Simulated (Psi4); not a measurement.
# C2H6 (ethane): r2SCAN/6-31G(d) (spherical functions, sweep point 7)

What is the vertical ionisation energy of C2H6 (ethane) at r2SCAN/6-31G* (spherical functions, sweep point 7)? 

The results are computed with Psi4 1.11.

4 further runs of the same task are left out: 4 set aside as unsound or not needed.

### 1 The structure to begin with

The species is C2H6 (8 atoms), meant as a singlet with charge 0. As SMILES, `CC`. The coordinates come from a PBE0-D4/def2-TZVP relaxation.

Bond lengths: C1–C2 1.519 Å, C1–H3 1.093 Å, C1–H4 1.093 Å, C1–H5 1.093 Å, C2–H6 1.093 Å, C2–H7 1.093 Å, C2–H8 1.093 Å. Some angles: C1–C2–H6 111.4°, C1–C2–H7 111.4°, C1–C2–H8 111.4°, C2–C1–H3 111.4°, C2–C1–H4 111.4°, C2–C1–H5 111.4°, H6–C2–H7 107.5°, H6–C2–H8 107.5°, H7–C2–H8 107.5°, H3–C1–H4 107.5°.

### 2 A single-point energy at r2SCAN/6-31G(d) (spherical functions, sweep point 7)

File job.in:

```
memory 1.6 GB

molecule geom {
  0 1
  C     -0.61756250     0.24982179    -1.27084082
  C      0.61756250    -0.24982179     1.27084082
  H      0.13322569    -1.00079896    -2.73235500
  H     -2.65903363    -0.04856596    -1.18863773
  H     -0.29971056     2.19246025    -1.89426147
  H     -0.13303672     1.00079896     2.73235500
  H      2.65903363     0.04837699     1.18844876
  H      0.29952159    -2.19227128     1.89445044
  units bohr
  symmetry c1
}

set puream true
set scf_type pk
set dft_radial_points 150
set dft_spherical_points 974

e = energy("r2scan/6-31G*")
```

Launch:

```sh
$ psi4 job.in job.out -n 1
```

job.out:

```text
Psi4 1.11 release

   => Loading Basis Set <=

    Name: 6-31G*
    Role: ORBITAL
    Keyword: BASIS

         ---------------------------------------------------------
                                   SCF
                              RKS Reference
                        1 Threads,   1525 MiB Core
         ---------------------------------------------------------

  ==> Geometry <==

    Molecular point group: c1
    Full point group: C1

    Geometry (in Bohr), charge = 0, multiplicity = 1:

       Center              X                  Y                   Z               Mass
    ------------   -----------------  -----------------  -----------------  -----------------
         C           -0.617562500000     0.249821790000    -1.270840820000    12.000000000000
         C            0.617562500000    -0.249821790000     1.270840820000    12.000000000000
         H            0.133225690000    -1.000798960000    -2.732355000000     1.007825032230
         H           -2.659033630000    -0.048565960000    -1.188637730000     1.007825032230
         H           -0.299710560000     2.192460250000    -1.894261470000     1.007825032230
         H           -0.133036720000     1.000798960000     2.732355000000     1.007825032230
         H            2.659033630000     0.048376990000     1.188448760000     1.007825032230
         H            0.299521590000    -2.192271280000     1.894450440000     1.007825032230

  Running in c1 symmetry.

  Rotational constants: A =      2.69399  B =      0.67226  C =      0.67226 [cm^-1]
  Rotational constants: A =  80763.73054  B =  20153.97802  C =  20153.79285 [MHz]
  Nuclear repulsion =   42.328529514995367

  Charge       = 0
  Multiplicity = 1
  Electrons    = 18
  Nalpha       = 9
  Nbeta        = 9

  ==> Algorithm <==

  SCF Algorithm Type is PK.
  DIIS enabled.
  MOM disabled.
  Fractional occupation disabled.
  Guess Type is SAD.
  Energy threshold   = 1.00e-06
  Density threshold  = 1.00e-06
  Integral threshold = 1.00e-12

  ==> Primary Basis <==

  Basis Set: 6-31G*
    Blend: 6-31G*
    Number of shells: 24
    Number of basis functions: 40
    Number of Cartesian functions: 42
    Spherical Harmonics?: true
    Max angular momentum: 2

  ==> DFT Potential <==

   => LibXC <=

    Version 7.1.2

   => Composite Functional: R2SCAN <=

    r2SCAN Meta-GGA XC Functional  (0.1021/acs.jpclett.0c02405)

    Deriv               =              1
    GGA                 =           TRUE
    Meta                =           TRUE

    Exchange Hybrid     =          FALSE
    MP2 Hybrid          =          FALSE

   => Exchange Functionals <=

    1.0000   XC_MGGA_X_R2SCAN

   => Correlation Functionals <=

    1.0000   XC_MGGA_C_R2SCAN

   => LibXC Density Thresholds  <==

    XC_MGGA_C_R2SCAN:  1.00E-15
    XC_MGGA_X_R2SCAN:  1.00E-11

   => Molecular Quadrature <=

    Radial Scheme          =       TREUTLER
    Pruning Scheme         =           NONE
    Nuclear Scheme         =       TREUTLER

    Blocking Scheme        =         OCTREE
    BS radius alpha        =              1
    Pruning alpha          =              1
    Radial Points          =            150
    Spherical Points       =            974
    Total Points           =        1100816
    Total Blocks           =           7326
    Max Points             =            256
    Max Functions          =             40
    Weights Tolerance      =       1.00E-15

  ==> Integral Setup <==

  Using in-core PK algorithm.
   Calculation information:
      Number of atoms:                   8
      Number of AO shells:              24
      Number of primitives:             54
      Number of atomic orbitals:        42
      Number of basis functions:        40

      Integral cutoff                 1.00e-12
      Number of threads:                 1

  Performing in-core PK
  Using 673220 doubles for integral storage.
  We computed 45149 shell quartets total.
  Whereas there are 45150 unique shell quartets.

  ==> DiskJK: Disk-Based J/K Matrices <==

    J tasked:                  Yes
    K tasked:                   No
    wK tasked:                  No
    Memory [MiB]:               19
    Schwarz Cutoff:          1E-12

  Cached 33.3% of DFT collocation blocks in 1.029 [GiB].

  Minimum eigenvalue in the overlap matrix is 9.2541083680E-03.
  Reciprocal condition number of the overlap matrix is 1.8766784133E-03.
    Using symmetric orthogonalization.

  ==> Pre-Iterations <==

  SCF Guess: Superposition of Atomic Densities via on-the-fly atomic UHF (no occupation information).

   -------------------------
    Irrep   Nso     Nmo
   -------------------------
     A         40      40
   -------------------------
    Total      40      40
   -------------------------

  ==> Iterations <==

                        Total Energy        Delta E     RMS |[F,P]|

   @RKS iter SAD:   -79.26836017803184   -7.92684e+01   0.00000e+00
   @RKS iter   1:   -79.49481998964687   -2.26460e-01   1.75948e-02 ADIIS/DIIS
   @RKS iter   2:   -79.34586032482008    1.48960e-01   2.13040e-02 ADIIS/DIIS
   @RKS iter   3:   -79.76185291561664   -4.15993e-01   5.93679e-04 ADIIS/DIIS
   @RKS iter   4:   -79.76213303001657   -2.80114e-04   1.25020e-04 ADIIS/DIIS
   @RKS iter   5:   -79.76214601793083   -1.29879e-05   2.77402e-05 DIIS
   @RKS iter   6:   -79.76214663039158   -6.12461e-07   1.16587e-06 DIIS
   @RKS iter   7:   -79.76214663155810   -1.16651e-09   2.23724e-07 DIIS
  Energy and wave function converged.

  ==> Post-Iterations <==

   Electrons on quadrature grid:
      Ntotal   =   18.0000000007 ; deviation = 6.734e-10

    Orbital Energies [Eh]
    ---------------------

    Doubly Occupied:

       1A    -10.022640     2A    -10.022546     3A     -0.716247
       4A     -0.579022     5A     -0.398807     6A     -0.398793
       7A     -0.333538     8A     -0.306413     9A     -0.306393

    Virtual:

      10A      0.106662    11A      0.158386    12A      0.158395
      13A      0.159154    14A      0.191670    15A      0.191697
      16A      0.230501    17A      0.514947    18A      0.550921
      19A      0.550930    20A      0.641746    21A      0.641796
      22A      0.680982    23A      0.905217    24A      0.905236
      25A      0.914235    26A      0.935868    27A      0.935900
      28A      1.000526    29A      1.102180    30A      1.469481
      31A      1.510100    32A      1.510160    33A      1.953204
      34A      1.989863    35A      1.989964    36A      2.292588
      37A      2.292655    38A      2.356074    39A      2.356168
      40A      2.626594

    Final Occupation by Irrep:
              A
    DOCC [     9 ]
    NA   [     9 ]
    NB   [     9 ]

  @RKS Final Energy:   -79.76214663155810

   => Energetics <=

    Nuclear Repulsion Energy =             42.3285295149953669
    One-Electron Energy =                -189.4712474889653322
    Two-Electron Energy =                  80.4206246428344969
    DFT Exchange-Correlation Energy =     -13.0400533004226151
    Empirical Dispersion Energy =           0.0000000000000000
    VV10 Nonlocal Energy =                  0.0000000000000000
    Total Energy =                        -79.7621466315580960

Computation Completed

Properties will be evaluated at   0.000000,   0.000000,   0.000000 [a0]

Properties computed using the SCF density matrix

 Multipole Moments:

 ------------------------------------------------------------------------------------
     Multipole            Electronic (a.u.)      Nuclear  (a.u.)        Total (a.u.)
 ------------------------------------------------------------------------------------

 L = 1.  Multiply by 2.5417464519 to convert [e a0] to [Debye]
 Dipole X            :         -0.0000058            0.0000000           -0.0000058
 Dipole Y            :         -0.0000108            0.0000000           -0.0000108
 Dipole Z            :          0.0000216            0.0000000            0.0000216
 Magnitude           :                                                    0.0000249

 ------------------------------------------------------------------------------------

	total time  =         22 seconds =       0.37 minutes

    Psi4 run time: 0:00:21.35
```

Wall time 23 s (1 thread of Intel Xeon 6975P-C (Granite Rapids), shared host); peak memory 1.4 GiB.

(Continued in part 2 of 2.)
